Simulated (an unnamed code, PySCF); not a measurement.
Species: sum formula BNH5, net charge 0, doublet state. It need not be the lowest isomer of its formula. SMILES: [BH3-][NH2+]
Coordinates optimised at B3LYP-D3(BJ)/def2-TZVP (unnamed code):
```
B
N 1 1.4529
H 2 1.0091 1 123.80
H 2 1.0095 3 113.27 1 -180.00
H 1 1.1952 2 115.55 3 0.00
H 1 1.2537 5 115.75 2 130.23
H 1 1.2537 5 115.75 6 99.53
```
Charge 0, spin multiplicity 2.


Wanted: enthalpy of formation at 298 K (from the atomisation energy, B3LYP-D3(BJ)/def2-TZVP harmonic zero-point and thermal terms from PySCF, and the atoms' enthalpies of formation in the G2/97 table, which holds older values for B and Si; no spin-orbit terms, and no core term in the frozen-core levels), in kJ/mol. Correlated levels leave the core frozen unless marked. UHF or UKS for open shells. No spin-orbit coupling. Non-relativistic. The coupled-cluster limit lacks core correlation, which all-electron functionals hold. Basis-set limits of correlation are two-point, X^-3; Hartree-Fock from the larger set. The bracket is a focal-point correction in the basis named.

```tsv
level	program	enthalpy of formation at 298 K (kJ/mol)
BHLYP-D4/def2-TZVPD	unnamed code + dftd4	145.3
TPSSh/def2-TZVPD	PySCF	65.1
MP2/def2-TZVPPD	unnamed code	195.3
RI-MP2/def2-QZVPPD	unnamed code	167.4
CCSD/STO-3G	unnamed code	76.1
CCSD/def2-SVP	unnamed code	263.5
RI-MP2/CBS(aug-cc-pVTZ,aug-cc-pVQZ)+[CCSD(T)-MP2]/aug-cc-pVTZ	unnamed code	128.1
```
